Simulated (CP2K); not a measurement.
# C2H4Cl2 (SMILES ClCCCl): GFN2-xTB

What is the energy change on altering one bond length of C2H4Cl2 at GFN2-xTB? 

The calculation is run with CP2K 2026.2.

6 further runs of the same task are left out: 6 that didn't finish.

### Step 1. The structure to begin with

C2H4Cl2 has 8 atoms, charge 0, and is taken as a singlet. SMILES: `ClCCCl`. The coordinates come from a PBE0-D4/def2-TZVP relaxation. This is one conformer, not always the lowest.

Bond lengths: Cl1–C2 1.776 Å, C2–C3 1.504 Å, C3–Cl4 1.776 Å, C2–H5 1.091 Å, C2–H6 1.089 Å, C3–H7 1.091 Å, C3–H8 1.089 Å. Some angles: Cl1–C2–C3 112.5°, C2–C3–Cl4 112.5°, Cl1–C2–H5 107.0°, Cl1–C2–H6 107.4°, C3–C2–H5 109.3°, C3–C2–H6 111.2°, C2–C3–H7 109.3°, C2–C3–H8 111.2°, Cl4–C3–H7 107.0°, Cl4–C3–H8 107.4°.

### Step 2. A single-point energy at GFN2-xTB

The input, mol.inp:

```
&GLOBAL
 PROJECT mol
 RUN_TYPE ENERGY
 PRINT_LEVEL MEDIUM
&END
&FORCE_EVAL
 METHOD QS
 &DFT
  CHARGE 0
  MULTIPLICITY 1
  &QS
   METHOD XTB
   EPS_DEFAULT 1.0E-10
   &XTB
    GFN_TYPE TBLITE
    &TBLITE
     METHOD GFN2
    &END
    CHECK_ATOMIC_CHARGES F
   &END
  &END
  &POISSON
   PERIODIC NONE
   POISSON_SOLVER ANALYTIC
  &END
  &SCF
   SCF_GUESS ATOMIC
   EPS_SCF 1.0E-07
   MAX_SCF 150
   ADDED_MOS 2
   &DIAGONALIZATION
    ALGORITHM STANDARD
   &END
   &MIXING
    METHOD DIRECT_P_MIXING
    ALPHA 0.4
   &END
  &END
  &PRINT
   &MOMENTS
    PERIODIC F
    REFERENCE COM
    MAX_MOMENT 1
   &END
   &MO ON
    ENERGIES T
    OCCUPATION_NUMBERS T
    NDIGITS 6
    &EACH
     QS_SCF 0
    &END
    ADD_LAST NUMERIC
   &END
   &HIRSHFELD OFF
   &END
  &END
 &END
 &SUBSYS
  &CELL
   ABC [angstrom] 13.6 13.6 12.6
   PERIODIC NONE
  &END
  &COORD
   Cl     4.983475     7.164335     5.829800
   C      6.564085     7.579715     6.525050
   C      7.654605     6.646065     6.076810
   Cl     7.459345     5.006695     6.731440
   H      6.800835     8.593305     6.197130
   H      6.456665     7.568725     7.608790
   H      8.616525     7.019405     6.432150
   H      7.680505     6.562745     4.991210
  &END
 &END
&END
```

The run is started by

```console
$ OMP_NUM_THREADS=1 cp2k.psmp -i mol.inp > mol.out 2>&1
```

Output:

```text
CP2K| version string:                                       CP2K version 2026.2
[...]
 GLOBAL| Method name                                                        CP2K
[...]
 GLOBAL| Run type                                                         ENERGY
[...]
                             - Atoms:                                          8
[...]
                             - Spherical basis functions:                     30
[...]
 Number of electrons:                                                         26
[...]
  *** SCF run converged in    15 steps ***
[...]
  Fermi energy:                                                -0.20538207326112
[...]
 TB_DIPOLE| Moment [Debye]          1.94603667       2.25161042       0.04451727
 TB_DIPOLE| Derivative [a.u.]       0.00000000       0.00000000       0.00000000
[...]
 ENERGY| Total FORCE_EVAL ( QS ) energy [hartree]            -15.413745131255387
[...]
```

Run time: 0.22 s. Hardware: 1 thread of Arm Neoverse V2, shared host.

### Step 3. The distorted shape, same level

The input, job.inp:

```
&GLOBAL
  PROJECT job
  RUN_TYPE ENERGY
  PRINT_LEVEL MEDIUM
&END

&FORCE_EVAL
  METHOD QUICKSTEP
  &DFT
    ! Quickstep
    &QS
      METHOD XTB
      EPS_DEFAULT 1.0E-10
      &XTB
        GFN_TYPE TBLITE
        &TBLITE
          METHOD GFN2
        &END
        CHECK_ATOMIC_CHARGES F
      &END
    &END
    &POISSON
      PERIODIC NONE
      POISSON_SOLVER ANALYTIC
    &END
    ! SCF settings
    &SCF
      SCF_GUESS ATOMIC
      EPS_SCF 1.0E-07
      MAX_SCF 150
      ADDED_MOS 2
      &DIAGONALIZATION
        ALGORITHM STANDARD
      &END
      &MIXING
        METHOD DIRECT_P_MIXING
        ALPHA 0.4
      &END
    &END
    &PRINT
      &MOMENTS
        PERIODIC F
        REFERENCE COM
        MAX_MOMENT 1
      &END
      &MO ON
        ENERGIES T
        OCCUPATION_NUMBERS T
        NDIGITS 6
        &EACH
          QS_SCF 0
        &END
        ADD_LAST NUMERIC
      &END
      &HIRSHFELD OFF
      &END
    &END
  &END
  &SUBSYS
    ! vacuum box
    &CELL
      ABC 14.5 14.3 13
      PERIODIC NONE
    &END
    &COORD
      Cl     4.997269     7.887794     6.209096
      C      6.577878     8.303174     6.904346
      C      8.540812     6.622606     6.097514
      Cl     8.345551     4.983236     6.752144
      H      6.814628     9.316764     6.576426
      H      6.470458     8.292184     7.988086
      H      9.502732     6.995946     6.452854
      H      8.566712     6.539286     5.011914
    &END
  &END
&END
```

The run is started by

```console
$ OMP_NUM_THREADS=1 cp2k.psmp -i job.inp -o job.out
```

Output:

```text
CP2K| version string:                                       CP2K version 2026.2
[...]
 GLOBAL| Method name                                                        CP2K
[...]
 GLOBAL| Run type                                                         ENERGY
[...]
                             - Atoms:                                          8
[...]
                             - Spherical basis functions:                     30
[...]
 Number of electrons:                                                         26
[...]
  *** SCF run converged in    17 steps ***
[...]
  Fermi energy:                                                -0.36305544103770
[...]
 TB_DIPOLE| Moment [Debye]          1.39600827       1.61512171       0.03193106
 TB_DIPOLE| Derivative [a.u.]       0.00000000       0.00000000       0.00000000
[...]
 ENERGY| Total FORCE_EVAL ( QS ) energy [hartree]            -15.258871734326046
[...]
```

It took 0.22 s on 1 thread of Arm Neoverse V2, shared host.

### Step 4. Outcome

At GFN2-xTB:

```
                                                         quantity          value
                                        first shape: total energy   -15.41375 Eh
           first shape: dipole moment (from atomic charges alone)         2.98 D
                                         first shape: HOMO energy      -11.42 eV
                                         first shape: LUMO energy       -4.69 eV
                                       first shape: HOMO–LUMO gap        6.73 eV
                                   first shape: dispersion energy  -11.98 kJ/mol
                                    distorted shape: total energy   -15.25887 Eh
       distorted shape: dipole moment (from atomic charges alone)         2.14 D
                                     distorted shape: HOMO energy      -10.44 eV
                                     distorted shape: LUMO energy       -9.32 eV
                                   distorted shape: HOMO–LUMO gap        1.12 eV
                               distorted shape: dispersion energy  -10.74 kJ/mol
energy change with the C2–C3 bond stretched from 1.504 to 2.707 Å       4.214 eV
```

One bond (distorted shape) is far stretched, which a spin-restricted single reference describes badly. With the C2–C3 bond stretched from 1.504 to 2.707 Å the energy rises by 4.21 eV (97 kcal/mol). The first shape isn't relaxed at this level, so the change isn't measured from a minimum. A restricted reference can't describe the breaking bond well at this length. The dipole (first shape) comes from point charges on the atoms alone, without atomic dipoles, so it is partial. The dipole (distorted shape) comes from point charges on the atoms alone, without atomic dipoles, so it is partial.
